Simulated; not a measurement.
# FHSi: test of scalar relativity

Wanted for FHSi: a test of scalar relativity. SMILES: F[SiH].

All numbers are computed with an electronic-structure code, driven from Python. The levels of theory stand in the script.

**1. Starting point**

Bond lengths: F1–Si2 1.566 Å, Si2–H3 1.464 Å. Angles: F1–Si2–H3 105.8°.

Input file fhsi.xyz:

```xyz
3

F    -1.11260    0.07590   -0.60900
Si    0.17280    0.54000    0.15610
H     0.92880   -0.68070    0.43970
```

**2. Script**

x2c_fhsi.py reads:

```python
'''Scalar relativity in FHSi.'''

import dft as az
import numpy as np

molecule = az.Crystal.molecule_from_extxyz('fhsi.xyz')

base = (
    molecule.calculation()
    .functional('B3LYP', dispersion='d3bj')
    .forces()
)
# a set contracted for a scalar-relativistic Hamiltonian goes with the relativistic run
sets = {'none': 'cc-pVTZ', 'scalar': 'cc-pVTZ-DK'}
found = {kind: base.basis(gaussian=basis).pseudopotentials(relativity=kind).run(threads=1).report for kind, basis in sets.items()}
for kind, each in found.items():
    dipole = 4.803205 * np.linalg.norm(each['charge_distribution']['dipole_moment_e_ang'])
    print(f'{kind:7s} E = {each["free_energy_ev"]:.4f} eV  dipole {dipole:.3f} D  largest force component {np.abs(each["forces_ev_ang"]).max():.4f} eV/A')
print(f'relativity lowers the total energy by {found["none"]["free_energy_ev"] - found["scalar"]["free_energy_ev"]:.3f} eV')
```

**3. The input behind the calls**

The package turns the script's settings into the engine's input (first run):

```yaml
crystal:
  periodic: [false, false, false]
  atoms:
    - { symbol: F, position_ang: [-1.1126, 0.0759, -0.609] }
    - { symbol: Si, position_ang: [0.1728, 0.54, 0.1561] }
    - { symbol: H, position_ang: [0.9288, -0.6807, 0.4397] }
basis:
  gaussian:
    orbitals: cc-pVTZ
hamiltonian:
  xc: b3lyp
  dispersion: d3bj
  pseudopotentials:
    relativity: none
output:
  forces: true
```

**4. The run**

On the command line:

```bash
python x2c_fhsi.py
```

Standard output:

```text
none    E = -10612.4191 eV  dipole 0.772 D  largest force component 2.5796 eV/A
scalar  E = -10631.3760 eV  dipole 0.768 D  largest force component 2.5830 eV/A
relativity lowers the total energy by 18.957 eV
```

It took 2.6 s on 1 thread of Arm Neoverse V1, shared host; peak memory 0.18 GiB.

**5. What changed from run to run**

The engine's inputs for the other runs:

Run 2, against run 1:

```diff
@@ -9 +9 @@
-    orbitals: cc-pVTZ
+    orbitals: cc-pVTZ-DK
@@ -14 +14 @@
-    relativity: none
+    relativity: scalar
```

**6. Run by run**

From the records of these 2 runs:

```csv
run,basis,relativity,energy (eV),SCF cycles,CPU time (s)
1,cc-pVTZ,none,-10612.4191,15,1
2,cc-pVTZ-DK,scalar,-10631.3760,15,1.1
```

**7. Summary of results**

```
                                 quantity      value
relativistic lowering of the total energy  18.957 eV
                            runs compared          2
```

The total moves by -19.0 eV, nearly all in the cores, and the dipole from 0.77 to 0.77 D. Caveats:
- The geometry is a force-field or estimated start, not a minimum of this method. The basis set changes with the Hamiltonian (a set recontracted for scalar relativity), and most of the change in the total lies in the cores.
- b3lyp holds the VWN-RPA fit, as in Gaussian; the form of ORCA and Turbomole is b3lyp5.
